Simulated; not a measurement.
in.yaml

```yaml
crystal:
  periodic: [false, false, false]
  atoms:
    - {symbol: F, position_ang: [0.000000, 0.035750, 1.398258]}
    - {symbol: As, position_ang: [0.000000, -0.029211, -0.347620]}
    - {symbol: H, position_ang: [0.000000, 1.497425, -0.516293]}
basis:
  gaussian: {orbitals: cc-pVDZ}
magnetization: {spin_polarized: true, initial_magnetization: 3}
hamiltonian: {xc: {name: revPBE}}
```

```sh
$ dft run in.yaml --threads 1 --pin off --events-out ev --progress --plain --max-ram 2393MiB
```

Output:

```
561 factors; their error is unknown
mean field evaluation 1: about -63561.2922 eV, gradient 1.9e1 eV
mean field evaluation 2: about -63537.2067 eV, gradient 7.8e1 eV
mean field evaluation 4: about -63562.3635 eV, gradient 4.3e0 eV
mean field evaluation 8: about -63562.4638 eV, gradient 1.0e-1 eV
mean field evaluation 16: about -63562.4448 eV, gradient 1.8e-5 eV
mean field -63562.44484049 eV, -2335.8767637153 hartree, gradient 1.8e-5 eV, S^2 3.751961; 1 other end points of the search recorded, 0 dependent functions left out
reference -63562.44487096 eV, -2335.8767648353 hartree; 23, 20 occupied and 23, 26 virtual orbitals, 561 factors
Total energy: -63562.44487096 eV, -2335.8767648353 hartree
```

Ran on 1 thread of Arm Neoverse V2, shared host: 1.4 s wall, 0.16 GiB peak host memory.
